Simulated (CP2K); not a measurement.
# UMP2/def2-SVPD run of CF3 (trifluoromethyl radical)

What is the vertical ionisation energy of CF3 (trifluoromethyl radical) at UMP2/def2-SVPD? 

The calculation is run with CP2K 2026.2.

### 1 The molecule

CF3: 4 atoms, total charge 0, spin state doublet. SMILES: `F[C](F)F`. The coordinates come from a PBE0-D4/def2-TZVP relaxation.

Bond lengths: F1–C2 1.313 Å, C2–F3 1.313 Å, C2–F4 1.313 Å. Angles: F1–C2–F3 111.4°, F1–C2–F4 111.4°, F3–C2–F4 111.4°.

### 2 The energy at UMP2/def2-SVPD

The input, job.inp:

```
&GLOBAL
    PROJECT job
    RUN_TYPE ENERGY
    PRINT_LEVEL MEDIUM
&END GLOBAL

&FORCE_EVAL
    METHOD Quickstep
    &DFT
        BASIS_SET_FILE_NAME ./def2_svpd.basis
        POTENTIAL_FILE_NAME POTENTIAL
        MULTIPLICITY 2
        SPIN_POLARIZED T
        ! Quickstep
        &QS
            METHOD GAPW
            EPS_DEFAULT 1.0E-10
        &END QS
        ! plane-wave cutoff in Ry
        &MGRID
            CUTOFF 280
            REL_CUTOFF 50
            NGRIDS 4
        &END MGRID
        &POISSON
            PERIODIC NONE
            POISSON_SOLVER MULTIPOLE
        &END POISSON
        &SCF
            SCF_GUESS ATOMIC
            EPS_SCF 1.0E-06
            MAX_SCF 50
            &OT
                MINIMIZER DIIS
                PRECONDITIONER FULL_SINGLE_INVERSE
            &END OT
            &OUTER_SCF
                EPS_SCF 1.0E-06
                MAX_SCF 8
            &END OUTER_SCF
        &END SCF
        &XC
            &XC_FUNCTIONAL NONE
            &END XC_FUNCTIONAL
            &HF
                FRACTION 1
                &SCREENING
                    EPS_SCHWARZ 1.0E-10
                &END SCREENING
                &MEMORY
                    MAX_MEMORY 1050
                &END MEMORY
            &END HF
            &WF_CORRELATION
                &MP2
                    METHOD DIRECT_CANONICAL
                &END MP2
                MEMORY 900
            &END WF_CORRELATION
        &END XC
        ! extra output
        &PRINT
            &MOMENTS
                PERIODIC F
                REFERENCE COM
                MAX_MOMENT 1
            &END MOMENTS
            &MO_CUBES
                NLUMO 1
                NHOMO -1
                WRITE_CUBE F
            &END MO_CUBES
            &LOWDIN ON
            &END LOWDIN
            &HIRSHFELD OFF
            &END HIRSHFELD
            &MO_MOLDEN ON
                NDIGITS 8
                NLUMO 1
            &END MO_MOLDEN
        &END PRINT
    &END DFT
    &SUBSYS
        &CELL
            ABC 10.5 10.7 9.2
            PERIODIC NONE
        &END CELL
        &COORD
            F     -1.227500     0.024900     0.265400
            C     -0.039500    -0.059500    -0.286700
            F      0.658900    -1.044900     0.227300
            F      0.608100     1.079500    -0.205900
        &END COORD
        &TOPOLOGY
            &CENTER_COORDINATES
            &END CENTER_COORDINATES
        &END TOPOLOGY
        &KIND F
            BASIS_SET def2-SVPD
            POTENTIAL ALL
            LEBEDEV_GRID 194
            RADIAL_GRID 100
        &END KIND
        &KIND C
            BASIS_SET def2-SVPD
            POTENTIAL ALL
            LEBEDEV_GRID 194
            RADIAL_GRID 100
        &END KIND
    &END SUBSYS
&END FORCE_EVAL
```

Started as:

```bash
OMP_NUM_THREADS=1 cp2k.psmp -i job.inp > job.out 2>&1
```

Log:

```text
CP2K| version string:                                       CP2K version 2026.2
[...]
 GLOBAL| Method name                                                        CP2K
[...]
 GLOBAL| Run type                                                         ENERGY
[...]
 DFT| Spin unrestricted (spin-polarized) Kohn-Sham calculation               UKS
 DFT| Multiplicity                                                             2
[...]
 DFT| Charge                                                                   0
[...]
 QS| Method:                                                                GAPW
[...]
 QS| Density cutoff [a.u.]:                                                140.0
[...]
 QS| Relative density cutoff [a.u.]:                                        25.0
[...]
                             - Atoms:                                          4
[...]
                             - Spherical basis functions:                     89
[...]
 Number of electrons:                                                         17
[...]
     1 OT DIIS     0.80E-01    3.5     0.31883139      -308.4045133720 -3.08E+02
[...]
    11 OT DIIS     0.80E-01    1.0     0.00000096      -335.8796422831 -3.67E-10
  *** SCF run converged in    11 steps ***
[...]
  Overlap energy of the core charge distribution:               0.00000010947164
  Self energy of the core charge distribution:               -342.80291567344574
  Core Hamiltonian energy:                                    -21.41637178379380
  Hartree energy:                                              45.08332038617367
  Exchange-correlation energy:                                  0.00000000000000
  Hartree-Fock Exchange energy:                               -35.35381573372155
[...]
                     Mulliken Population Analysis
 #  Atom  Element  Kind  Atomic population (alpha,beta) Net charge  Spin moment
       1     F        1         4.767983     4.764386    -0.532369     0.003597
       2     C        2         2.696137     1.706946     1.596917     0.989191
       3     F        1         4.767927     4.764320    -0.532247     0.003607
       4     F        1         4.767954     4.764348    -0.532302     0.003605
 # Total charge and spin       17.000000    16.000000    -0.000000     1.000000
[...]
  Dipole moment [Debye]
    X= -0.8731399E-01 Y= -0.1324823E+00 Z= -0.6330779E+00  Total=      0.6526583
[...]
 HOMO - LUMO gap [eV] :   20.118936
[...]
 ENERGY| Total FORCE_EVAL ( QS ) energy [hartree]           -336.575729819903472
[...]
```

Run time: 2.2 min. Hardware: 1 thread of Arm Neoverse N1, shared host; peak memory 0.57 GiB.

### 3 The singlet cation

The input, calc.inp:

```
&GLOBAL
 PROJECT_NAME calc
 RUN_TYPE ENERGY
 PRINT_LEVEL MEDIUM
&END GLOBAL
&FORCE_EVAL
 METHOD QUICKSTEP
 &DFT
  BASIS_SET_FILE_NAME ./def2_svpd.basis
  POTENTIAL_FILE_NAME POTENTIAL
  CHARGE 1
  MULTIPLICITY 1
  &QS
   METHOD GAPW
   EPS_DEFAULT 1.0E-10
  &END QS
  &MGRID
   CUTOFF 280
   REL_CUTOFF 50
   NGRIDS 4
  &END MGRID
  &POISSON
   PERIODIC NONE
   POISSON_SOLVER MULTIPOLE
  &END POISSON
  &SCF
   SCF_GUESS ATOMIC
   EPS_SCF 1.0E-07
   MAX_SCF 80
   ADDED_MOS 3
   &DIAGONALIZATION
    ALGORITHM STANDARD
   &END DIAGONALIZATION
   &MIXING
    METHOD DIRECT_P_MIXING
    ALPHA 0.4
   &END MIXING
  &END SCF
  &XC
   &XC_FUNCTIONAL NONE
   &END XC_FUNCTIONAL
   &HF
    FRACTION 1
    &SCREENING
     EPS_SCHWARZ 1.0E-10
     SCREEN_ON_INITIAL_P F
    &END SCREENING
    &INTERACTION_POTENTIAL
     POTENTIAL_TYPE COULOMB
    &END INTERACTION_POTENTIAL
    &MEMORY
     MAX_MEMORY 1050
    &END MEMORY
   &END HF
   &WF_CORRELATION
    &MP2
     METHOD DIRECT_CANONICAL
    &END MP2
    MEMORY 900
   &END WF_CORRELATION
  &END XC
  &PRINT
   &MOMENTS
    PERIODIC F
    REFERENCE COM
    MAX_MOMENT 1
   &END MOMENTS
   &MO ON
    ENERGIES T
    OCCUPATION_NUMBERS T
    NDIGITS 6
    &EACH
     QS_SCF 0
    &END EACH
    ADD_LAST NUMERIC
   &END MO
   &LOWDIN ON
   &END LOWDIN
   &HIRSHFELD OFF
   &END HIRSHFELD
  &END PRINT
 &END DFT
 &SUBSYS
  &CELL
   ABC [angstrom] 10.5 10.7 9.2
   PERIODIC NONE
  &END CELL
  &COORD
   SCALED T
   F    0.41017143   0.50071028   0.53000543
   C    0.52331429   0.49282243   0.46999457
   F    0.58982857   0.40072897   0.52586413
   F    0.58499048   0.59927103   0.47877717
  &END COORD
  &KIND F
   BASIS_SET def2-SVPD
   POTENTIAL ALL
   LEBEDEV_GRID 194
   RADIAL_GRID 100
  &END KIND
  &KIND C
   BASIS_SET def2-SVPD
   POTENTIAL ALL
   LEBEDEV_GRID 194
   RADIAL_GRID 100
  &END KIND
 &END SUBSYS
&END FORCE_EVAL
```

Started as:

```bash
OMP_NUM_THREADS=1 cp2k.psmp -i calc.inp > calc.out 2>&1
```

Log:

```text
CP2K| version string:                                       CP2K version 2026.2
[...]
 GLOBAL| Method name                                                        CP2K
[...]
 GLOBAL| Run type                                                         ENERGY
[...]
 DFT| Spin restricted Kohn-Sham (RKS) calculation                            RKS
 DFT| Multiplicity                                                             1
[...]
 DFT| Charge                                                                   1
[...]
 QS| Method:                                                                GAPW
[...]
 QS| Density cutoff [a.u.]:                                                140.0
[...]
 QS| Relative density cutoff [a.u.]:                                        25.0
[...]
                             - Atoms:                                          4
[...]
                             - Spherical basis functions:                     89
[...]
 Number of electrons:                                                         32
[...]
     1 P_Mix/Diag. 0.40E+00    3.2     0.60163024      -330.0457839152 -3.30E+02
[...]
    17 DIIS/Diag.  0.14E-06    0.6     0.00000007      -335.4505884184 -7.96E-13
  *** SCF run converged in    17 steps ***
[...]
  Overlap energy of the core charge distribution:               0.00000010947168
  Self energy of the core charge distribution:               -342.80291567344574
  Core Hamiltonian energy:                                    -22.52016430802659
  Hartree energy:                                              46.16957423133331
  Exchange-correlation energy:                                  0.00000000000000
  Hartree-Fock Exchange energy:                               -34.82702725507654
[...]
                     Mulliken Population Analysis
 #  Atom  Element  Kind  Atomic population                           Net charge
       1     F        1          9.354912                             -0.354912
       2     C        2          3.935715                              2.064285
       3     F        1          9.354834                             -0.354834
       4     F        1          9.354538                             -0.354538
 # Total charge                             32.000000                  1.000000
[...]
  Dipole moment [Debye]
    X= -0.2739374E+00 Y= -0.4116571E+00 Z= -0.1985588E+01  Total=      2.0462317
[...]
 ENERGY| Total FORCE_EVAL ( QS ) energy [hartree]           -336.172978794031621
[...]
```

Run time: 17 s. Hardware: 1 thread of Arm Neoverse N1, shared host; peak memory 0.54 GiB.

### 4 Results

At UMP2/def2-SVPD:

| quantity | value |
| --- | --- |
| doublet CF3: total energy | -336.57573 Eh |
| doublet CF3: dipole moment (of the density that the program reports) | 0.65 D |
| doublet CF3: HOMO energy (Hartree–Fock orbitals) (highest over α and β) | -13.22 eV |
| doublet CF3: LUMO energy (Hartree–Fock orbitals) (lowest over α and β) | 1.64 eV |
| doublet CF3: correlation energy | -696.1 mEh |
| doublet CF3: ⟨S²⟩ of the reference determinant | 0.754 |
| singlet cation: total energy | -336.17298 Eh |
| singlet cation: HOMO energy (Hartree–Fock orbitals) | -27.65 eV |
| singlet cation: LUMO energy (Hartree–Fock orbitals) | -9.99 eV |
| singlet cation: HOMO–LUMO gap (Hartree–Fock orbitals) | 17.66 eV |
| singlet cation: correlation energy | -722.4 mEh |
| vertical ionisation energy (to the singlet cation) | 10.959 eV |

The vertical ionisation energy comes to 10.96 eV (1057 kJ/mol). 
